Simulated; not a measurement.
A rate constant, worked out

An elementary step of AlNH$_{4}$O, closed shell (AlNH₄O ([NH2][AlH][OH]) → AlHO ([OH][Al]) + NH₃ (still joined by a long Al–N bond); Al–N, Al–H broken or loosened, N–H formed or tightened). The start structure is the reactant molecule, and the electronic barrier above it is 3.000 eV by CCSD(T) at an estimated basis limit (MP2 extrapolated from triple and quadruple zeta, plus CCSD(T) − MP2 in triple zeta). Computed with an electronic-structure code (basis: def2-TZVPP and def2-QZVPP); correlated methods freeze the cores. Extrapolation: Hartree–Fock as exp(−7.88 √X), correlation as X^−2.97. Harmonic wavenumbers at PBE0-D4/def2-TZVP, in cm⁻¹:

Start: 214, 288, 371, 387, 517, 540, 657, 715, 779, 916, 1563, 1947, 3615, 3708, 3975.

Saddle: 1420i, 179, 276, 331, 536, 591, 644, 737, 828, 1003, 1526, 1618, 3417, 3586, 3954.

(1) Work out the transition-state-theory rate constant at 900 K from these numbers alone (harmonic vibrations; rotation, path degeneracy and anharmonicity left out), and the Wigner tunnelling factor. Use 1 cm⁻¹ = 1.2398 × 10⁻⁴ eV and k_B = 8.617 × 10⁻⁵ eV/K.

No T1 diagnostic of these runs exceeds 0.016. The restricted Hartree–Fock reference is unstable towards an unrestricted one at one or more of these structures. A large double-excitation amplitude points to some diradical character; no triplet was computed.

Results:

(1) Zero-point energies, half the sums: start 20192/2 cm⁻¹ = 1.2517 eV; saddle, real modes only, 19226/2 cm⁻¹ = 1.1919 eV.
Barrier with zero-point energy: 3.000 + 1.1919 − 1.2517 = 2.9402 eV.
k_BT = 0.07756 eV, so the barrier is 37.91 k_BT.
Vibrational partition functions from the zero-point level, ln q = −Σ ln(1 − exp(−hν/k_BT)): start 6.493, saddle 5.878.
k = (k_BT/h) exp(ln q‡ − ln q) exp(−E0/k_BT), with log₁₀(k_BT/h in s⁻¹) = 13.27: log₁₀ k = 13.27 + (-0.615 − 37.91)/2.3026 = -3.46, so k ≈ 3 × 10^(-4) s⁻¹.
Wigner factor: 1 + (hν‡/k_BT)²/24 = 1 + (2.27)²/24 = 1.21. A change of 1 kcal/mol (0.043 eV) in the barrier would change k by a factor of 1.7 at this temperature.

Labels in which every atom is bracketed show which atoms are joined, not bond orders.

For scale, one of the runs: CCSD(T)/def2-TZVPP, 160 basis functions, launched by `dft run in.yaml --threads 2 --pin off --events-out ev --progress --plain --max-ram 4352MiB`. The run took 18 s on 2 CPU threads of an Arm Neoverse V2 (shared host), with 1.2 GiB of host memory at its peak.
